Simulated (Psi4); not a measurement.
# B2PLYP/cc-pVTZ (density fitting for correlation) run of SiH2F− (SMILES F[SiH2-])

What is the vertical ionisation energy of SiH2F− at B2PLYP/cc-pVTZ (density fitting for correlation)? 

The calculation is run with Psi4 1.11.

1 further run of the same task is left out (set aside as unsound or not needed).

## (1) The structure to begin with

SiH2F− has 4 atoms, charge -1, and is taken as a singlet. As SMILES, `F[SiH2-]`. The shape is that of a GFN2-xTB optimisation.

Bond lengths: F1–Si2 1.722 Å, Si2–H3 1.529 Å, Si2–H4 1.529 Å. Angles: F1–Si2–H3 96.1°, F1–Si2–H4 96.1°, H3–Si2–H4 99.3°.

## (2) A single-point energy at B2PLYP/cc-pVTZ (density fitting for correlation)

The input, job.py:

```python
import psi4

psi4.set_memory('1600 MB')
psi4.set_num_threads(1)
psi4.core.set_output_file('psi4.out', False)

molecule = psi4.geometry("""
-1 1
F      1.224230     0.690850    -0.383870
Si    -0.114010    -0.391590    -0.440070
H     -1.185360     0.658330    -0.143280
H      0.075140    -0.957590     0.967210
symmetry c1
no_reorient
no_com
""")

psi4.set_options({
    'basis': 'cc-pVTZ',
    'puream': True,
    'e_convergence': 1e-09,
    'd_convergence': 1e-08,
    'scf_type': 'pk',
    'dft_radial_points': 99,
    'dft_spherical_points': 590,
    'num_frozen_docc': 6,
})

result, w = psi4.energy("b2plyp", molecule=molecule, return_wfn=True)
print(f'total energy {result:.8f} hartree = {result * 27.211386:.5f} eV')
```

Started as:

```bash
$ python job.py
```

psi4.out, cut to the lines that bear on the results:

```text
[...]
  Running in c1 symmetry.
[...]
  Nuclear repulsion =   52.569450630248966
[...]
  Multiplicity = 1
[...]
  Nalpha       = 13
  Nbeta        = 13
[...]
    Number of basis functions: 92
[...]
   @RKS iter   1:  -390.23297219953781   -5.87754e-01   5.00999e-03 ADIIS/DIIS
[...]
   @RKS iter  10:  -390.32266801967199   -2.02931e-11   5.84490e-09 DIIS
[...]
    Orbital Energies [Eh]
    ---------------------
    Doubly Occupied:
       1A    -67.003041     2A    -25.075965     3A     -5.387178
       4A     -3.642059     5A     -3.640186     6A     -3.638008
       7A     -1.070818     8A     -0.373856     9A     -0.271407
      10A     -0.269866    11A     -0.241610    12A     -0.142938
      13A     -0.006414
[...]
  @RKS Final Energy:  -390.32266801967199
   => Energetics <=
    Nuclear Repulsion Energy =             52.5694506302489657
    One-Electron Energy =                -653.1907841666952663
    Two-Electron Energy =                 225.7540697607720119
    DFT Exchange-Correlation Energy =     -15.4554042439977515
    Empirical Dispersion Energy =           0.0000000000000000
    VV10 Nonlocal Energy =                  0.0000000000000000
    Total Energy =                       -390.3226680196719940
[...]
 Multipole Moments:
 ------------------------------------------------------------------------------------
     Multipole            Electronic (a.u.)      Nuclear  (a.u.)        Total (a.u.)
 ------------------------------------------------------------------------------------
 L = 1.  Multiply by 2.5417464519 to convert [e a0] to [Debye]
 Dipole X            :        -15.9690428           15.7068555           -0.2621872
 Dipole Y            :         -0.5044279            0.8241663            0.3197383
 Dipole Z            :         17.3777787          -16.6142453            0.7635333
 Magnitude           :                                                    0.8683075
[...]
```

The script printed:

```text
total energy -390.44879512 hartree = -10624.65288 eV
```

Wall time 12 s (1 thread of Intel Xeon Platinum 8259CL at 2.50GHz (Skylake/Cascade Lake), shared host); peak memory 1.1 GiB.

## (3) Doublet neutral SiH2F at the same level

The input, input.in:

```
memory 1600 mb

molecule system {
  0 2
  F      1.224230     0.690850    -0.383870
  Si    -0.114010    -0.391590    -0.440070
  H     -1.185360     0.658330    -0.143280
  H      0.075140    -0.957590     0.967210
  symmetry c1
  no_reorient
  no_com
}

set {
  basis                cc-pVTZ
  reference            uks
  puream               true
  e_convergence        1e-09
  d_convergence        1e-08
  scf_type             pk
  dft_radial_points    99
  dft_spherical_points 590
  num_frozen_docc      6
  maxiter              200
}

result, w = energy("b2plyp", return_wfn=True)
print_variables()
```

Started as:

```bash
$ psi4 -n 1 input.in input.out
```

input.out, cut to the lines that bear on the results:

```text
[...]
  Running in c1 symmetry.
[...]
  Nuclear repulsion =   52.569450630248966
[...]
  Multiplicity = 2
[...]
  Nalpha       = 13
  Nbeta        = 12
[...]
    Number of basis functions: 92
[...]
   @UKS iter   1:  -390.21729883591155   -5.72080e-01   4.34207e-03 ADIIS/DIIS
[...]
   @UKS iter  12:  -390.27341622297206   -4.66116e-12   4.89407e-09 DIIS
[...]
   @S^2 Observed:                7.538842995E-01
[...]
    Orbital Energies [Eh]
    ---------------------
    Alpha Occupied:
       1A    -67.312448     2A    -25.322424     3A     -5.693197
       4A     -3.950566     5A     -3.946074     6A     -3.943859
       7A     -1.310539     8A     -0.635043     9A     -0.515795
      10A     -0.506372    11A     -0.491131    12A     -0.397993
      13A     -0.322447
    Alpha Virtual:
      14A      0.018998    15A      0.059888    16A      0.117403
      17A      0.217138    18A      0.229669    19A      0.251703
      20A      0.279400    21A      0.295764    22A      0.299542
      23A      0.332245    24A      0.333936    25A      0.445874
[...]
  @UKS Final Energy:  -390.27341622297206
   => Energetics <=
    Nuclear Repulsion Energy =             52.5694506302489657
    One-Electron Energy =                -646.4625905336606593
    Two-Electron Energy =                 218.9470698085378899
    DFT Exchange-Correlation Energy =     -15.3273461280982417
    Empirical Dispersion Energy =           0.0000000000000000
    VV10 Nonlocal Energy =                  0.0000000000000000
    Total Energy =                       -390.2734162229720596
[...]
 Multipole Moments:
 ------------------------------------------------------------------------------------
     Multipole            Electronic (a.u.)      Nuclear  (a.u.)        Total (a.u.)
 ------------------------------------------------------------------------------------
 L = 1.  Multiply by 2.5417464519 to convert [e a0] to [Debye]
 Dipole X            :        -16.3158199           15.7068555           -0.6089643
 Dipole Y            :         -1.4809572            0.8241663           -0.6567909
 Dipole Z            :         16.3503705          -16.6142453           -0.2638748
 Magnitude           :                                                    0.9337247
[...]
```

It took 18 s on 1 thread of Intel Xeon Platinum 8259CL at 2.50GHz (Skylake/Cascade Lake), shared host; peak memory 1.1 GiB.

## (4) What came out

At B2PLYP/cc-pVTZ (density fitting for correlation), 6 core orbitals frozen:

| quantity | value |
| --- | --- |
| singlet SiH2F−: total energy | -390.44880 Eh |
| singlet SiH2F−: HOMO energy (SCF part's orbitals) | -0.17 eV |
| singlet SiH2F−: LUMO energy (SCF part's orbitals) | 7.05 eV |
| singlet SiH2F−: HOMO–LUMO gap (to an unbound level, set by the basis) | 7.22 eV |
| doublet neutral SiH2F: total energy | -390.39121 Eh |
| doublet neutral SiH2F: HOMO energy (SCF part's orbitals) (highest over α and β) | -8.77 eV |
| doublet neutral SiH2F: LUMO energy (SCF part's orbitals) (lowest over α and β) | -2.50 eV |
| doublet neutral SiH2F: ⟨S²⟩ | 0.754 |
| vertical detachment energy (to the doublet neutral) | 1.567 eV |

**Reading.** The vertical ionisation energy comes to 1.57 eV (151 kJ/mol). −ε(HOMO) before ionisation, 0.17 eV, is 1.39 eV below this ionisation energy.
